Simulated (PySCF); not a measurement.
PySCF input for sulfur dioxide (O2S), SMILES O=S=O, PBE/def2-TZVPD. Geometry: ωB97X-D3(BJ)/def2-TZVP.

```python
import numpy as np
from pyscf import gto, scf, dft, lo
from pyscf.data import radii
from pyscf.prop.polarizability import rks as pol

mol = gto.M(
    atom='''
    O     0.00000000   -1.23079648   -0.36366055
    S     0.00000000   -0.00000000    0.36366055
    O     0.00000000    1.23079649   -0.36366055
    ''',
    basis='def2-TZVPD',
    charge=0,
    spin=0,
    symmetry=True,
    max_memory=1600,
    verbose=4,
)
mf = dft.RKS(mol, xc='pbe').density_fit(auxbasis='def2-universal-jkfit')
mf.grids.level = 3
mf.conv_tol = 1e-10
mf.max_cycle = 100
mf.kernel()
mf.analyze()

# [left out here: the lines that compute and print the populations, bond orders and multipoles]
```

Log of the run:

```
[...]
Nuclear Repulsion Energy =             108.516317780487299
One-electron Energy =                 -971.398853696829406
Two-electron Energy =                  314.478388120260433
Two-electron Coulomb Energy =          357.054339407135217
DFT Exchange-Correlation Energy =      -42.575951286874805
HOMO-LUMO gap [eV] =                     3.681515285466253
Wave-function symmetry = A1
occupancy for each irrep:     A1   A2   B1   B2
                               8    1    2    5
**** MO energy ****
MO #1 (A1 #1), energy= -88.2111079260625 occ= 2
MO #2 (B2 #1), energy= -18.811279360267 occ= 2
MO #3 (A1 #2), energy= -18.8112667332437 occ= 2
MO #4 (A1 #3), energy= -7.82039223745355 occ= 2
MO #5 (B1 #1), energy= -5.8423892453243 occ= 2
MO #6 (B2 #2), energy= -5.83966987646415 occ= 2
MO #7 (A1 #4), energy= -5.8353310881765 occ= 2
MO #8 (A1 #5), energy= -1.06597032232848 occ= 2
MO #9 (B2 #3), energy= -0.974979438226033 occ= 2
MO #10 (A1 #6), energy= -0.578210066855327 occ= 2
MO #11 (B1 #2), energy= -0.457052173116757 occ= 2
MO #12 (A1 #7), energy= -0.446758776353491 occ= 2
MO #13 (B2 #4), energy= -0.445697529088335 occ= 2
MO #14 (A2 #1), energy= -0.347527839721897 occ= 2
MO #15 (B2 #5), energy= -0.3221457433818 occ= 2
MO #16 (A1 #8), energy= -0.2969424804811 occ= 2
MO #17 (B1 #3), energy= -0.161649288037305 occ= 0
MO #18 (A1 #9), energy= -0.0191409060715751 occ= 0
MO #19 (B2 #6), energy= 0.00484252936063356 occ= 0
MO #20 (A1 #10), energy= 0.00841757393732627 occ= 0
MO #21 (B1 #4), energy= 0.0248256145512684 occ= 0
MO #22 (A1 #11), energy= 0.0463583957585008 occ= 0
MO #23 (B2 #7), energy= 0.0655753312033767 occ= 0
MO #24 (A1 #12), energy= 0.0903712764298516 occ= 0
MO #25 (B2 #8), energy= 0.0936703324780161 occ= 0
MO #26 (A2 #2), energy= 0.0977371314512204 occ= 0
MO #27 (B1 #5), energy= 0.109526077065755 occ= 0
MO #28 (A1 #13), energy= 0.114094026983936 occ= 0
MO #29 (B1 #6), energy= 0.145315434729028 occ= 0
MO #30 (B2 #9), energy= 0.153708643236072 occ= 0
MO #31 (A1 #14), energy= 0.175521753765419 occ= 0
MO #32 (A2 #3), energy= 0.207005497894582 occ= 0
MO #33 (A1 #15), energy= 0.212374318916112 occ= 0
MO #34 (B2 #10), energy= 0.216699095037136 occ= 0
MO #35 (B2 #11), energy= 0.26247474496963 occ= 0
MO #36 (A1 #16), energy= 0.268585642362488 occ= 0
MO #37 (B1 #7), energy= 0.326823691024932 occ= 0
MO #38 (A1 #17), energy= 0.332214354723204 occ= 0
MO #39 (A1 #18), energy= 0.367837291983132 occ= 0
MO #40 (B2 #12), energy= 0.369771979976321 occ= 0
MO #41 (B1 #8), energy= 0.369937481929268 occ= 0
MO #42 (A2 #4), energy= 0.384869049152456 occ= 0
MO #43 (A1 #19), energy= 0.418910379302355 occ= 0
MO #44 (B1 #9), energy= 0.421266615522851 occ= 0
MO #45 (A1 #20), energy= 0.428845139727492 occ= 0
MO #46 (B2 #13), energy= 0.461744708441305 occ= 0
MO #47 (A2 #5), energy= 0.480281229060759 occ= 0
MO #48 (B2 #14), energy= 0.507652743182838 occ= 0
MO #49 (B1 #10), energy= 0.508168793535713 occ= 0
MO #50 (A2 #6), energy= 0.533866729348569 occ= 0
MO #51 (A1 #21), energy= 0.55728924310641 occ= 0
MO #52 (B2 #15), energy= 0.626166828832634 occ= 0
MO #53 (A1 #22), energy= 0.685723779695863 occ= 0
MO #54 (A1 #23), energy= 0.747841606314985 occ= 0
MO #55 (B1 #11), energy= 0.752892193662371 occ= 0
MO #56 (B2 #16), energy= 0.764465795800092 occ= 0
MO #57 (A2 #7), energy= 0.77767258600907 occ= 0
MO #58 (A1 #24), energy= 0.814702499405168 occ= 0
MO #59 (B2 #17), energy= 0.837308638414264 occ= 0
MO #60 (A1 #25), energy= 0.852056658615783 occ= 0
MO #61 (B2 #18), energy= 0.893927731441018 occ= 0
MO #62 (A1 #26), energy= 0.950335724646699 occ= 0
MO #63 (B2 #19), energy= 0.953295246975905 occ= 0
MO #64 (A2 #8), energy= 1.36040518287544 occ= 0
MO #65 (B1 #12), energy= 1.36948847859844 occ= 0
MO #66 (B2 #20), energy= 1.41356532415736 occ= 0
MO #67 (A1 #27), energy= 1.4367078833316 occ= 0
MO #68 (B1 #13), energy= 1.43942027417891 occ= 0
MO #69 (A1 #28), energy= 1.45037502706676 occ= 0
MO #70 (B2 #21), energy= 1.53102439334241 occ= 0
MO #71 (B1 #14), energy= 1.59656982500685 occ= 0
MO #72 (B2 #22), energy= 1.63593985257468 occ= 0
MO #73 (A2 #9), energy= 1.64378446160836 occ= 0
MO #74 (A1 #29), energy= 1.65527013688578 occ= 0
MO #75 (A2 #10), energy= 1.70188653864031 occ= 0
MO #76 (B1 #15), energy= 1.74192205194959 occ= 0
MO #77 (A1 #30), energy= 1.76130446298161 occ= 0
MO #78 (B1 #16), energy= 1.86493040804265 occ= 0
MO #79 (A1 #31), energy= 1.93880246043344 occ= 0
MO #80 (B2 #23), energy= 1.95249215389919 occ= 0
MO #81 (A1 #32), energy= 2.13335652306053 occ= 0
MO #82 (A1 #33), energy= 2.23262730795898 occ= 0
MO #83 (A2 #11), energy= 2.24376970542218 occ= 0
MO #84 (B2 #24), energy= 2.2518855052695 occ= 0
MO #85 (B1 #17), energy= 2.25446828946128 occ= 0
MO #86 (B2 #25), energy= 2.37167197835717 occ= 0
MO #87 (A1 #34), energy= 2.44845293095325 occ= 0
MO #88 (B2 #26), energy= 2.5159163698369 occ= 0
MO #89 (B1 #18), energy= 2.76926666796383 occ= 0
MO #90 (A2 #12), energy= 2.80326134289666 occ= 0
MO #91 (A1 #35), energy= 2.82373852247169 occ= 0
MO #92 (A1 #36), energy= 2.96320142766227 occ= 0
MO #93 (B2 #27), energy= 2.99769353655139 occ= 0
MO #94 (B2 #28), energy= 3.01978089525927 occ= 0
MO #95 (A1 #37), energy= 3.43134652445985 occ= 0
MO #96 (B2 #29), energy= 3.91857706596831 occ= 0
MO #97 (A2 #13), energy= 4.95033658537147 occ= 0
MO #98 (B2 #30), energy= 4.9616938982396 occ= 0
MO #99 (B1 #19), energy= 4.96371404420742 occ= 0
MO #100 (A1 #38), energy= 4.96567102844722 occ= 0
MO #101 (A2 #14), energy= 4.97592580875733 occ= 0
MO #102 (B2 #31), energy= 5.04708484343627 occ= 0
MO #103 (A1 #39), energy= 5.08304336491832 occ= 0
MO #104 (B1 #20), energy= 5.122099879554 occ= 0
MO #105 (A1 #40), energy= 5.19790924138375 occ= 0
MO #106 (B1 #21), energy= 5.32178835846508 occ= 0
MO #107 (A2 #15), energy= 5.33842023692815 occ= 0
MO #108 (B2 #32), energy= 5.47281118645861 occ= 0
MO #109 (A1 #41), energy= 5.4943738921427 occ= 0
MO #110 (B2 #33), energy= 5.60665944986653 occ= 0
MO #111 (A2 #16), energy= 6.20224704247043 occ= 0
MO #112 (B2 #34), energy= 6.2207769152175 occ= 0
MO #113 (A1 #42), energy= 6.23621717490661 occ= 0
MO #114 (B1 #22), energy= 6.25405589211255 occ= 0
MO #115 (A2 #17), energy= 6.48094942380532 occ= 0
MO #116 (B1 #23), energy= 6.48437989545122 occ= 0
MO #117 (B2 #35), energy= 6.55605249795833 occ= 0
MO #118 (A1 #43), energy= 6.60192452189937 occ= 0
MO #119 (A1 #44), energy= 6.79225192904343 occ= 0
MO #120 (B2 #36), energy= 6.90732499210915 occ= 0
MO #121 (B1 #24), energy= 8.6322394354312 occ= 0
MO #122 (A1 #45), energy= 9.07944935184811 occ= 0
MO #123 (B2 #37), energy= 9.64457041823206 occ= 0
MO #124 (A1 #46), energy= 21.3970019827884 occ= 0
MO #125 (A1 #47), energy= 43.1478599519075 occ= 0
MO #126 (B2 #38), energy= 43.3022343684234 occ= 0
 ** Mulliken pop on meta-lowdin orthogonal AOs  **
 ** Mulliken pop  **
pop of  0 O 1s            1.99993
pop of  0 O 2s            1.79348
pop of  0 O 3s            0.00946
pop of  0 O 4s            0.00643
pop of  0 O 5s            0.00258
pop of  0 O 6s            0.00080
pop of  0 O 2px           1.47200
pop of  0 O 2py           1.56693
pop of  0 O 2pz           1.72746
pop of  0 O 3px           0.00415
pop of  0 O 3py           0.00459
pop of  0 O 3pz           0.00416
pop of  0 O 4px           0.00124
pop of  0 O 4py           0.00273
pop of  0 O 4pz           0.00282
pop of  0 O 5px           0.00045
pop of  0 O 5py           0.00171
pop of  0 O 5pz           0.00107
pop of  0 O 3dxy          0.00547
pop of  0 O 3dyz          0.01158
pop of  0 O 3dz^2         0.00518
pop of  0 O 3dxz          0.00258
pop of  0 O 3dx2-y2       0.00739
pop of  0 O 4dxy          0.00044
pop of  0 O 4dyz          0.00167
pop of  0 O 4dz^2         0.00098
pop of  0 O 4dxz          0.00076
pop of  0 O 4dx2-y2       0.00116
pop of  0 O 5dxy          0.00057
pop of  0 O 5dyz          0.00089
pop of  0 O 5dz^2         0.00046
pop of  0 O 5dxz          0.00023
pop of  0 O 5dx2-y2       0.00049
pop of  0 O 4f-3          0.00034
pop of  0 O 4f-2          0.00034
pop of  0 O 4f-1          0.00063
pop of  0 O 4f+0          0.00031
pop of  0 O 4f+1          0.00001
pop of  0 O 4f+2          0.00080
pop of  0 O 4f+3          0.00027
pop of  1 S 1s            1.99999
pop of  1 S 2s            1.99961
pop of  1 S 3s            1.63568
pop of  1 S 4s            0.03473
pop of  1 S 5s            0.00063
pop of  1 S 6s            0.00049
pop of  1 S 2px           1.99979
pop of  1 S 2py           1.99981
pop of  1 S 2pz           1.99984
pop of  1 S 3px           0.95509
pop of  1 S 3py           0.72469
pop of  1 S 3pz           1.14562
pop of  1 S 4px           0.01183
pop of  1 S 4py           0.01893
pop of  1 S 4pz           0.01276
pop of  1 S 5px           0.00023
pop of  1 S 5py           0.00884
pop of  1 S 5pz           0.00153
pop of  1 S 6px           0.00003
pop of  1 S 6py           0.00034
pop of  1 S 6pz           0.00030
pop of  1 S 7px           0.00007
pop of  1 S 7py           0.00006
pop of  1 S 7pz           0.00007
pop of  1 S 3dxy          0.04453
pop of  1 S 3dyz          0.02372
pop of  1 S 3dz^2         0.02852
pop of  1 S 3dxz          0.00788
pop of  1 S 3dx2-y2       0.03548
pop of  1 S 4dxy          0.00217
pop of  1 S 4dyz          0.00327
pop of  1 S 4dz^2         0.00171
pop of  1 S 4dxz          0.00032
pop of  1 S 4dx2-y2       0.00230
pop of  1 S 5dxy          0.00006
pop of  1 S 5dyz          0.00287
pop of  1 S 5dz^2         0.00039
pop of  1 S 5dxz          0.00001
pop of  1 S 5dx2-y2       0.00150
pop of  1 S 4f-3          0.00150
pop of  1 S 4f-2          0.00024
pop of  1 S 4f-1          0.00093
pop of  1 S 4f+0          0.00039
pop of  1 S 4f+1          0.00000
pop of  1 S 4f+2          0.00145
pop of  1 S 4f+3          0.00071
pop of  2 O 1s            1.99993
pop of  2 O 2s            1.79348
pop of  2 O 3s            0.00946
pop of  2 O 4s            0.00643
pop of  2 O 5s            0.00258
pop of  2 O 6s            0.00080
pop of  2 O 2px           1.47200
pop of  2 O 2py           1.56693
pop of  2 O 2pz           1.72746
pop of  2 O 3px           0.00415
pop of  2 O 3py           0.00459
pop of  2 O 3pz           0.00416
pop of  2 O 4px           0.00124
pop of  2 O 4py           0.00273
pop of  2 O 4pz           0.00282
pop of  2 O 5px           0.00045
pop of  2 O 5py           0.00171
pop of  2 O 5pz           0.00107
pop of  2 O 3dxy          0.00547
pop of  2 O 3dyz          0.01158
pop of  2 O 3dz^2         0.00518
pop of  2 O 3dxz          0.00258
pop of  2 O 3dx2-y2       0.00739
pop of  2 O 4dxy          0.00044
pop of  2 O 4dyz          0.00167
pop of  2 O 4dz^2         0.00098
pop of  2 O 4dxz          0.00076
pop of  2 O 4dx2-y2       0.00116
pop of  2 O 5dxy          0.00057
pop of  2 O 5dyz          0.00089
pop of  2 O 5dz^2         0.00046
pop of  2 O 5dxz          0.00023
pop of  2 O 5dx2-y2       0.00049
pop of  2 O 4f-3          0.00034
pop of  2 O 4f-2          0.00034
pop of  2 O 4f-1          0.00063
pop of  2 O 4f+0          0.00031
pop of  2 O 4f+1          0.00001
pop of  2 O 4f+2          0.00080
pop of  2 O 4f+3          0.00027
 [note: PySCF takes these on meta-Lowdin orbitals]
 ** Mulliken atomic charges  **
charge of    0O =     -0.64454
charge of    1S =      1.28909
charge of    2O =     -0.64454
Dipole moment(X, Y, Z, Debye):  0.00000,  0.00000,  1.50001
Mulliken charges [-0.2921  0.5842 -0.2921] spin [0. 0. 0.]
lowdin charges [-0.4095  0.819  -0.4095] spin [0. 0. 0.]
meta_lowdin charges [-0.6445  1.2891 -0.6445] spin [0. 0. 0.]
IAO charges [-0.7228  1.4456 -0.7228] spin [0. 0. 0.]
bond order O1-S2: Mayer 1.933, Wiberg (Lowdin) 3.084
bond order O1-O3: Mayer 0.211, Wiberg (Lowdin) 0.675
bond order S2-O3: Mayer 1.933, Wiberg (Lowdin) 3.084
dipole / D [0.  0.  1.5] traceless quadrupole (Buckingham) / D A [[ 3.7239  0.      0.    ]
 [ 0.     -4.5803  0.    ]
 [ 0.      0.      0.8564]]
ESP charges [-0.2384  0.4769 -0.2384]
Isotropic polarizability 26.1409299232
Polarizability anisotropy 12.6276650803
```

Self-consistency was reached.

Cost: around 12 core-seconds (rough).
